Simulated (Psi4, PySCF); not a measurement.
C3H9N, triplet, at the geometry of the source list (a higher spin typed on purpose: for a closed-shell molecule this is an excited state), atoms displaced at random by about 0.03 Å a coordinate. Base run: HF/6-31G, gradient run with PySCF.

Input for PySCF:
```python
from pyscf import gto, scf

mol = gto.M(
    atom='''
C    -0.339373    1.313737    0.315027
N    -0.115686   -0.163166    0.452359
C     1.278238   -0.475928    0.271468
C    -0.957401   -0.892887   -0.548802
H    -0.062172    1.691800   -0.736200
H     0.172643    1.812488    1.013317
H    -1.375943    1.518117    0.413039
H     1.687675   -0.213332   -0.724429
H     1.410067   -1.570377    0.496327
H     1.819019    0.137801    1.061371
H    -0.691190   -0.653760   -1.574379
H    -0.836438   -1.902509   -0.314600
H    -2.017957   -0.632521   -0.346858
''',
    basis='6-31g',
    charge=0,
    spin=2,
    verbose=3,
)

mf = scf.UHF(mol)
mf.kernel()
g = mf.nuc_grad_method()
grad = g.kernel()
```

Programs used: Psi4, PySCF; a row that names a program was run with it.

The coordinate followed is z of atom 10.

Each row names what was changed in the base input (with any setting that the change needs).

```
change                                                  dE/dx (Eh/bohr)  net force (Eh/bohr)
------------------------------------------------------  ---------------  -------------------
base                                                           0.016936             0.000000
conv_tol = 1e-4                                                0.016596             0.000000
conv_tol = 1e-11                                               0.016936             0.000000
code = psi4                                                    0.016938             0.000000
conv_tol = 1e-6                                                0.016913             0.000000
finite difference step (bohr) = 1e-4; conv_tol = 1e-11         0.016936                    -
finite difference step (bohr) = 1e-3; conv_tol = 1e-11         0.016936                    -
finite difference step (bohr) = 0.05; conv_tol = 1e-11         0.016782                    -
finite difference step (bohr) = 0.01; conv_tol = 1e-11         0.016930                    -
finite difference step (bohr) = 0.2; conv_tol = 1e-11          0.014390                    -
density fitting = on; auxbasis_response = off                  0.016930             0.001508
finite difference step (bohr) = 1e-5; conv_tol = 1e-11         0.016936                    -
```

The net force is zero for an exact gradient.

Open shells are given as the SCF converged; they aren't shown to be the lowest states, and a large step between rows can be another state.
